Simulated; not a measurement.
The same path of CH4BF + H2 (9 atoms, charge 0, multiplicity 1) was run twice with different band settings. Lost on the way: B1–C2, H8–H9. Made: B1–H8, C2–H9.

Computed with an electronic-structure code, RKS PBE-D4/def2-SVP.

Relaxed end points:

```xyz
9
Properties=species:S:1:pos:R:3
B 0.058 0.335 0.383
C 0.000 0.518 1.933
H -1.007 0.379 2.372
H 0.706 -0.196 2.412
H 0.383 1.526 2.206
H 1.081 0.469 -0.274
F -1.043 0.020 -0.310
H -0.554 -2.572 0.192
H -0.087 -3.051 0.573
```

```xyz
9
Properties=species:S:1:pos:R:3
B -0.032 -0.563 -0.692
C -0.043 -0.093 2.462
H -0.520 -0.240 3.449
H 0.992 0.269 2.598
H -0.622 0.650 1.883
H 1.169 -0.382 -0.614
F -0.804 0.499 -0.898
H -0.576 -1.651 -0.627
H -0.027 -1.062 1.927
```

Common settings: movable images 5; climbing image yes; optimiser quadratic models (default); start path through a guess of the saddle point; force threshold 0.05 eV/Å; iteration limit 60; end points relaxed.

| run | spring |
| --- | --- |
| 1 | 5.0 eV/Å² |
| 2 | 0.5 eV/Å² |

Task: What does each run give, and how far can it be trusted?

Result: Run 1: converged after 17 iterations, highest image 1.014 eV above the first end. A vibrational analysis at the climbing image gives one clearly imaginary mode, 1032i cm⁻¹: a first-order saddle point.
Run 2: converged after 17 iterations, highest image 1.014 eV above the first end. Another band between the same ends (5 images) ends at a top of the same energy, where a vibrational analysis finds 1 clearly imaginary mode.
The orbitals stay closed-shell, which can raise the energy where a bond breaks towards radicals; this wasn't checked here.

Wall times: PBE-D4/def2-SVP vibrational analysis, 44 s; PBE-D4/def2-SVP relaxation (2 runs, 9 atoms), 46 to 48 s each; PBE-D4/def2-SVP path search (2 runs, 9 atoms), 1.8 min each. They ran on one thread of Arm Neoverse V2. Launch command: `dft run input.yaml --threads 1 --pin off --max-ram 2048MiB --backend cpu --events-out ev --progress --plain --runs-dir out`. The times give a sense of scale, and aren't a controlled comparison. The hosts were shared with other jobs. The program was a development build.
